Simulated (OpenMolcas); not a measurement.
# UPBE50/ANO-S-MB (PCM methanol) run of C3H5 (cyclopropyl)

Wanted: the energy along one coordinate of C3H5 (cyclopropyl). 

The calculation is run with OpenMolcas 26.06.

### Step 1. Starting point

C3H5: 8 atoms, total charge 0, spin state doublet. SMILES: `[CH]1CC1`. The coordinates come from a PBE0-D4/def2-TZVP relaxation.

Bond lengths: C1–C2 1.459 Å, C1–C3 1.459 Å, C2–C3 1.523 Å, C1–H4 1.079 Å, C2–H5 1.087 Å, C2–H6 1.087 Å, C3–H7 1.087 Å, C3–H8 1.087 Å. Some angles: C1–C2–C3 58.5°, C2–C1–C3 62.9°, C1–C3–C2 58.5°, C1–C2–H5 119.2°, C1–C2–H6 118.9°, C3–C2–H5 119.0°, C3–C2–H6 116.7°, C2–C1–H4 132.7°, C3–C1–H4 132.7°, C1–C3–H7 118.9°.

### Step 2. The energy along one coordinate at UPBE50/ANO-S-MB (PCM methanol)

Input file calc.input:

```
* C3H5 Kohn-Sham DFT
>>> EXPORT MOLCAS_PRINT=2
>>> ForEach K in (1, 2, 3, 4, 5, 6, 7)

&GATEWAY
  COORD
  $CurrDir/point$K.xyz
  BASIS
  ANO-S-MB
  GROUP
  NoSym
  RF-INPUT
  PCM-Model
  Solvent=methanol
  End of RF-Input

&SEWARD

&SCF
  UHF
  SPIN
  2
  KSDFT
  HYB_GGA_XC_PBE50
  PRORBITALS
  1 1
>>> EndDo
```

Started as:

```
$ export MOLCAS_MEM=1860
$ pymolcas calc.input > calc.log
```

Log:

```text
--- Start Module: gateway ---

                                              &GATEWAY

                       available to each process: 1.9 GB of memory, 1 thread

++    Symmetry information:
      ---------------------

                    Character Table for C1

                             E
                    a        1  x, y, xy, Rz, z, xz, Ry, yz, Rx, I
--

++    Basis set information:
      ----------------------

      Basis set label: C.ANO-S...2S1P.

      Electronic valence basis set:
      ------------------
      Associated Effective Charge   6.000000 au
      Associated Actual Charge      6.000000 au
      Nuclear Model: Point charge

      Shell  nPrim  nBasis  Cartesian Spherical Contaminant
         s      10       2        X
         p       6       1        X

      Basis set label: H.ANO-S...1S.

      Electronic valence basis set:
      ------------------
      Associated Effective Charge   1.000000 au
      Associated Actual Charge      1.000000 au
      Nuclear Model: Point charge

      Shell  nPrim  nBasis  Cartesian Spherical Contaminant
         s       7       1        X
--

++    Molecular structure info:
      -------------------------

[... 223 lines left out ...]
 *                                             SCF/KS-DFT Program, Final results                                             *
[... 403 lines left out ...]
++ Convergence information
[... 135 lines left out ...]
      Title: Natural orbitals
[... 297 lines left out ...]
       Convergence after   7 Iterations
[... 336 lines left out ...]
      Nuclear repulsion energy =   69.46275507
[... 88 lines left out ...]
 *                                                       Final Results                                                       *
[... 403 lines left out ...]
                               UHF [...]      iterations: Energy and convergence statistics
[... 154 lines left out ...]
      Dipole Moment (debye):
[... 283 lines left out ...]
 *                                             SCF/KS-DFT Program, Final results                                             *
[... 403 lines left out ...]
++ Convergence information
[... 137 lines left out ...]
      Title: Natural orbitals
[... 3 lines left out ...]
          Orbital            1         2         3         4         5         6         7         8         9        10
          Energy          -10.7496  -10.7594  -10.7543   -0.8346   -0.7070   -0.6360   -0.5478   -0.5758   -0.6352   -0.4874
          Occ. No.          2.0000    2.0000    2.0000    2.0000    2.0000    2.0000    1.9999    1.9998    1.9997    1.9993

          Orbital           11        12        13        14        15        16        17        18        19        20
          Energy           -0.7826   -0.2197    0.2674    0.2245    0.3878    0.4253    0.3744    0.4086    0.3874    0.2995
          Occ. No.          1.9993    1.0000    0.0007    0.0007    0.0003    0.0002    0.0001    0.0000    0.0000    0.0000

--

++    Molecular properties:
      ---------------------

      Charge (e):
                      =   -0.0000
      Dipole Moment (debye):
      Origin of the operator (angstrom)=   -0.1844   -0.1949    0.1536
                   X=  5.6479E-01               Y=  5.8864E-01               Z= -6.4367E-01           Total=  1.0391E+00
      Quadrupole Moment (debye*angstrom):
      Origin of the operator (angstrom)=   -0.1844   -0.1949    0.1536
                  XX= -2.5726E+01              XY=  1.5364E-01              XZ=  2.6905E-01              YY= -2.4395E+01
                  YZ= -7.3059E-01              ZZ= -2.2920E+01
      In traceless form (debye*angstrom)
                  XX= -2.0687E+00              XY=  2.3046E-01              XZ=  4.0358E-01              YY= -7.1275E-02
                  YZ= -1.0959E+00              ZZ=  2.1400E+00
--

--- Stop Module: scf /rc=_RC_ALL_IS_WELL_ ---
--- Module scf spent 3 seconds ---

>>> END FOREACH

.##################.
.# Happy landing! #.
.##################.

    Timing: Wall=29.29 User=24.11 System=3.74
```

Run time: 30 s. Hardware: 1 thread of Arm Neoverse V2, shared host; peak memory 0.37 GiB.

The scan, from its lowest point:

```csv
H5–C2 (Å),energy (kJ/mol)
0.924,142.9
0.978,77.7
1.033,35.0
1.087,11.0
1.141,0.4
1.196,0.0
1.304,19.1
```

### Step 3. Outcome

Level: UPBE50/ANO-S-MB (PCM methanol).

| quantity | value |
| --- | --- |
| lowest energy of the scan | -116.82752 Eh |
